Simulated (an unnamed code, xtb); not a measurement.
## Relative energy of two isomers of C2H3F2

Structure I: `[CH2]C(F)F`, a doublet. Structure II: `C[C](F)F`, a doublet. Both are isolated molecules in the gas phase, relaxed with PBE-D3(BJ)/def2-SVP; the shapes shown needn't be the lowest conformers.

I (Å):

```xyz
7

C    -2.6072    1.3830   -1.3152
C    -2.1504    0.1283   -0.6680
F    -3.1791   -0.7773   -0.5843
F    -1.6839    0.3774    0.5985
H    -3.3442    1.3337   -2.1292
H    -2.0863    2.3256   -1.0956
H    -1.3189   -0.3743   -1.2295
```

II (Å):

| atom | x (Å) | y (Å) | z (Å) |
| --- | --- | --- | --- |
| C | -2.7573 | 0.5427 | -1.4149 |
| C | -1.8731 | 1.0408 | -0.3244 |
| F | -2.1363 | 0.5510 | 0.8990 |
| F | -0.5547 | 0.9696 | -0.5748 |
| H | -2.5244 | 1.0639 | -2.3624 |
| H | -3.8181 | 0.7211 | -1.1570 |
| H | -2.6153 | -0.5530 | -1.5742 |

Energies in hartree; the thermal terms are from PBE-D3(BJ)/def2-SVP harmonic frequencies (ideal gas, rigid rotor, one conformer each, 298.15 K, 1 atm) and include the zero-point energy:

```
                              I           II
E, CCSD(T)/def2-SVP  −276.749364  −276.758826
    E, MP2/def2-SVP  −276.705049  −276.715311
  E, MP2/def2-TZVPP  −277.232190  −277.240342
  zero-point energy     0.043943     0.045768
       H(298 K) − E     0.049667     0.051124
       G(298 K) − E     0.015869     0.018318
```

Correct the CCSD(T) difference for the basis set by the MP2 change, then work out ΔE, ΔE₀, ΔH and ΔG for I → II in kcal/mol (1 Eh = 627.51 kcal/mol) and the equilibrium ratio [II]/[I].

1. Differences II − I: CCSD(T) −0.009462, MP2 in the small set −0.010262, MP2 in the large set −0.008152 Eh.
2. ΔE = −0.009462 + (−0.008152 − (−0.010262)) = −0.007352 Eh = −4.61 kcal/mol.
3. ΔE₀ = ΔE + ΔZPE = −0.007352 + (+0.001825) Eh = −3.47 kcal/mol.
4. ΔH = ΔE + (+0.001457) Eh = −3.70 kcal/mol.
5. ΔG = ΔE + (+0.002449) Eh = −3.08 kcal/mol, so ΔS = (ΔH − ΔG)/T = −8.7 J/(mol K).
6. kT = 0.9442 mEh, so K = [II]/[I] = exp(−ΔG/kT) = exp(+5.19) ≈ 180.

Structure II is favoured at this temperature. An error of 1 kcal/mol in ΔG would change K by a factor of 5.4. Mirror images and further conformers aren't counted.

As drawn, both hold the same kinds of bond in the same numbers. Structure I has 0 methyl groups, II 1.

Other levels gave ΔE = −9.2 (GFN2-xTB); −16.9 (HF/STO-3G, GFN2-xTB geometries); −4.6 (r2SCAN-D4/def2-SVP, GFN2-xTB geometries); −8.9 (PBE-D3(BJ)/def2-SVP); −3.2 (HF/def2-SVP); −6.4 (MP2/def2-SVP); −5.9 (CCSD(T)/def2-SVP) kcal/mol. Open shells are spin-unrestricted. The correlated steps freeze 4 core orbitals. Programs: unnamed code, xtb 6.7.1.

Wall time of the runs with 7 atoms in the input: unnamed code (12 runs), 0.39 s to 2.7 min each. They ran on one thread of Intel Xeon at 2.5 GHz (Skylake/Cascade Lake). The times give a sense of scale. The hosts were shared, and the unnamed code was a development build.
